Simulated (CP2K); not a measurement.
# AlClF (SMILES [F][Al][Cl]) at USCS-MP2/6-31G (lebedev grid 194, ngrids 4, radial grid 150)

Aim: the vertical ionisation energy of AlClF at USCS-MP2/6-31G (lebedev grid 194, ngrids 4, radial grid 150), from 2 runs. 

The results are computed with CP2K 2026.2.

1 further run of the same task is left out (set aside as unsound or not needed).

### Step 1. The structure to begin with

AlClF has 3 atoms, charge 0, and is taken as a doublet. SMILES: `[F][Al][Cl]`. The shape comes from GFN2-xTB, which is rough for such elements, and wasn't checked as a minimum.

Bond lengths: F1–Al2 1.664 Å, Al2–Cl3 2.051 Å. Angles: F1–Al2–Cl3 132.1°.

### Step 2. A single-point energy at USCS-MP2/6-31G (lebedev grid 194, ngrids 4, radial grid 150)

molecule.xyz

```xyz
3

F     -1.102140     1.122520    -0.489250
Al    -0.334980    -0.328550    -0.216760
Cl     1.437120    -0.793970     0.706020
```

job.inp

```
&global
    project job
    run_type ENERGY
    print_level MEDIUM
&end global
&force_eval
    method Quickstep
    &dft
        basis_set_file_name ./6_31g.basis
        potential_file_name POTENTIAL
        charge 0
        multiplicity 2
        uks T
        &qs
            method GAPW
            eps_default 1.0E-10
        &end qs
        &mgrid
            cutoff 250
            rel_cutoff 60
            ngrids 4
        &end mgrid
        &poisson
            periodic NONE
            poisson_solver WAVELET
        &end poisson
        &scf
            scf_guess ATOMIC
            eps_scf 1.0E-06
            max_scf 40
            &ot ON
                minimizer CG
                preconditioner FULL_SINGLE_INVERSE
            &end ot
            &outer_scf
                eps_scf 1.0E-06
                max_scf 5
            &end outer_scf
        &end scf
        &xc
            &xc_functional NONE
            &end xc_functional
            &hf
                fraction 1
                &screening
                    eps_schwarz 1.0E-09
                    screen_on_initial_p F
                &end screening
                &interaction_potential
                    potential_type COULOMB
                &end interaction_potential
                &memory
                    max_memory 1050
                &end memory
            &end hf
            &wf_correlation
                &mp2
                    method DIRECT_CANONICAL
                &end mp2
                scale_s 1.2
                scale_t 0.333333
                memory 900
            &end wf_correlation
        &end xc
        &print
            &moments
                periodic F
                reference COM
                max_moment 1
            &end moments
            &mo_cubes
                nlumo 3
                nhomo -1
                write_cube F
            &end mo_cubes
            &hirshfeld OFF
            &end hirshfeld
        &end print
    &end dft
    &subsys
        &cell
            abc [angstrom] 9.5 9.5 9.5
            periodic NONE
        &end cell
        &topology
            coord_file_name molecule.xyz
            coord_file_format XYZ
            &center_coordinates
            &end center_coordinates
        &end topology
        &kind F
            basis_set 6-31G
            potential ALL
            lebedev_grid 194
            radial_grid 150
        &end kind
        &kind Al
            basis_set 6-31G
            potential ALL
            lebedev_grid 194
            radial_grid 150
        &end kind
        &kind Cl
            basis_set 6-31G
            potential ALL
            lebedev_grid 194
            radial_grid 150
        &end kind
    &end subsys
&end force_eval
```

Started as:

```bash
$ OMP_NUM_THREADS=1 cp2k.psmp -i job.inp -o job.out
```

Standard output:

```text
CP2K| version string:                                       CP2K version 2026.2
[...]
 GLOBAL| Method name                                                        CP2K
[...]
 GLOBAL| Run type                                                         ENERGY
[...]
 DFT| Spin unrestricted (spin-polarized) Kohn-Sham calculation               UKS
 DFT| Multiplicity                                                             2
[...]
 DFT| Charge                                                                   0
[...]
 QS| Method:                                                                GAPW
[...]
 QS| Density cutoff [a.u.]:                                                125.0
[...]
 QS| Relative density cutoff [a.u.]:                                        30.0
[...]
                             - Atoms:                                          3
[...]
                             - Spherical basis functions:                     35
[...]
 Number of electrons:                                                         20
[...]
     1 OT CG       0.80E-01    2.2     0.85496289      -738.0649562570 -7.38E+02
[...]
    16 OT CG       0.13E-01    0.3     0.00000088      -800.8655575704 -9.44E-12
  *** SCF run converged in    16 steps ***
[...]
  Overlap energy of the core charge distribution:               0.00000002309152
  Self energy of the core charge distribution:               -409.34808232547499
  Core Hamiltonian energy:                                   -403.28046489964220
  Hartree energy:                                              61.10245212559312
  Exchange-correlation energy:                                  0.00000000000000
  Hartree-Fock Exchange energy:                               -55.95099736436815
[...]
                     Mulliken Population Analysis
 #  Atom  Element  Kind  Atomic population (alpha,beta) Net charge  Spin moment
       1     F        1         4.832550     4.815413    -0.647963     0.017137
       2     Al       2         6.443208     5.496220     1.060572     0.946988
       3     Cl       3         8.724242     8.688367    -0.412609     0.035875
 # Total charge and spin       20.000000    19.000000     0.000000     1.000000
[...]
  Dipole moment [Debye]
    X= -0.9231878E+00 Y= -0.1330274E+01 Z= -0.6406540E+00  Total=      1.7413618
[...]
 HOMO - LUMO gap [eV] :   13.181701
[...]
 ENERGY| Total FORCE_EVAL ( QS ) energy [hartree]           -801.053499223470567
[...]
```

Run time: 2.3 min. Hardware: 1 thread of Arm Neoverse V2, shared host; peak memory 0.44 GiB.

### Step 3. The singlet cation at the same level

molecule.xyz is that of step 2.

mol.inp

```
&GLOBAL
 PROJECT_NAME mol
 RUN_TYPE ENERGY
 PRINT_LEVEL MEDIUM
&END GLOBAL
&FORCE_EVAL
 METHOD Quickstep
 &DFT
  BASIS_SET_FILE_NAME ./6_31g.basis
  POTENTIAL_FILE_NAME POTENTIAL
  CHARGE 1
  &QS
   METHOD GAPW
   EPS_DEFAULT 1.0E-10
  &END QS
  &MGRID
   CUTOFF 250
   REL_CUTOFF 60
   NGRIDS 4
  &END MGRID
  &POISSON
   PERIODIC NONE
   POISSON_SOLVER WAVELET
  &END POISSON
  &SCF
   SCF_GUESS ATOMIC
   EPS_SCF 1.0E-06
   MAX_SCF 150
   ADDED_MOS 10
   &DIAGONALIZATION
    ALGORITHM STANDARD
   &END DIAGONALIZATION
   &MIXING
    METHOD DIRECT_P_MIXING
    ALPHA 0.4
   &END MIXING
  &END SCF
  &XC
   &XC_FUNCTIONAL NONE
   &END XC_FUNCTIONAL
   &HF
    FRACTION 1
    &SCREENING
     EPS_SCHWARZ 1.0E-09
    &END SCREENING
    &MEMORY
     MAX_MEMORY 1050
    &END MEMORY
   &END HF
   &WF_CORRELATION
    &MP2
     METHOD DIRECT_CANONICAL
    &END MP2
    SCALE_S 1.2
    SCALE_T 0.333333
    MEMORY 900
   &END WF_CORRELATION
  &END XC
  &PRINT
   &MOMENTS
    PERIODIC F
    REFERENCE COM
    MAX_MOMENT 1
   &END MOMENTS
   &MO ON
    ENERGIES T
    OCCUPATION_NUMBERS T
    NDIGITS 6
    &EACH
     QS_SCF 0
    &END EACH
    ADD_LAST NUMERIC
   &END MO
   &HIRSHFELD OFF
   &END HIRSHFELD
  &END PRINT
 &END DFT
 &SUBSYS
  &CELL
   ABC 9.5 9.5 9.5
   PERIODIC NONE
  &END CELL
  &TOPOLOGY
   COORD_FILE_NAME molecule.xyz
   COORD_FILE_FORMAT XYZ
   &CENTER_COORDINATES
   &END CENTER_COORDINATES
  &END TOPOLOGY
  &KIND F
   BASIS_SET 6-31G
   POTENTIAL ALL
   LEBEDEV_GRID 194
   RADIAL_GRID 150
  &END KIND
  &KIND Al
   BASIS_SET 6-31G
   POTENTIAL ALL
   LEBEDEV_GRID 194
   RADIAL_GRID 150
  &END KIND
  &KIND Cl
   BASIS_SET 6-31G
   POTENTIAL ALL
   LEBEDEV_GRID 194
   RADIAL_GRID 150
  &END KIND
 &END SUBSYS
&END FORCE_EVAL
```

Started as:

```bash
$ OMP_NUM_THREADS=1 cp2k.psmp mol.inp > mol.out
```

Standard output:

```text
CP2K| version string:                                       CP2K version 2026.2
[...]
 GLOBAL| Method name                                                        CP2K
[...]
 GLOBAL| Run type                                                         ENERGY
[...]
 DFT| Spin restricted Kohn-Sham (RKS) calculation                            RKS
 DFT| Multiplicity                                                             1
[...]
 DFT| Charge                                                                   1
[...]
 QS| Method:                                                                GAPW
[...]
 QS| Density cutoff [a.u.]:                                                125.0
[...]
 QS| Relative density cutoff [a.u.]:                                        30.0
[...]
                             - Atoms:                                          3
[...]
                             - Spherical basis functions:                     35
[...]
 Number of electrons:                                                         38
[...]
     1 P_Mix/Diag. 0.40E+00    2.1     0.65903736      -787.9885282258 -7.88E+02
[...]
    19 DIIS/Diag.  0.47E-06    0.2     0.00000015      -800.5366310531 -5.68E-13
  *** SCF run converged in    19 steps ***
[...]
  Overlap energy of the core charge distribution:               0.00000002309152
  Self energy of the core charge distribution:               -409.34808232547499
  Core Hamiltonian energy:                                   -403.71533350033644
  Hartree energy:                                              61.64268512779562
  Exchange-correlation energy:                                  0.00000000000000
  Hartree-Fock Exchange energy:                               -55.63000168048640
[...]
                     Mulliken Population Analysis
 #  Atom  Element  Kind  Atomic population                           Net charge
       1     F        1          9.552046                             -0.552046
       2     Al       2         11.330792                              1.669208
       3     Cl       3         17.117161                             -0.117161
 # Total charge                             38.000000                  1.000000
[...]
  Dipole moment [Debye]
    X= -0.3160821E+01 Y= -0.4015039E+01 Z= -0.2138323E+01  Total=      5.5392920
[...]
 ENERGY| Total FORCE_EVAL ( QS ) energy [hartree]           -800.738353230159419
[...]
```

Wall time 7.8 s (1 thread of Arm Neoverse V2, shared host); peak memory 0.42 GiB.

### Step 4. Summary of results

Level: USCS-MP2/6-31G (lebedev grid 194, ngrids 4, radial grid 150).

| quantity | value |
| --- | --- |
| doublet AlClF: total energy | -801.05350 Eh |
| doublet AlClF: dipole moment (of the density that the program reports) | 1.74 D |
| doublet AlClF: HOMO energy (Hartree–Fock orbitals) (highest over α and β) | -9.40 eV |
| doublet AlClF: LUMO energy (Hartree–Fock orbitals) (lowest over α and β) | -0.09 eV |
| doublet AlClF: correlation energy | -187.9 mEh |
| doublet AlClF: ⟨S²⟩ of the reference determinant | 0.753 |
| singlet cation: total energy | -800.73835 Eh |
| singlet cation: HOMO energy (Hartree–Fock orbitals) | -19.71 eV |
| singlet cation: LUMO energy (Hartree–Fock orbitals) | -8.45 eV |
| singlet cation: HOMO–LUMO gap (Hartree–Fock orbitals) | 11.26 eV |
| singlet cation: correlation energy | -201.7 mEh |
| vertical ionisation energy (to the singlet cation) | 8.576 eV |

**Reading.** Removing an electron at fixed nuclei costs 8.58 eV (827 kJ/mol). 
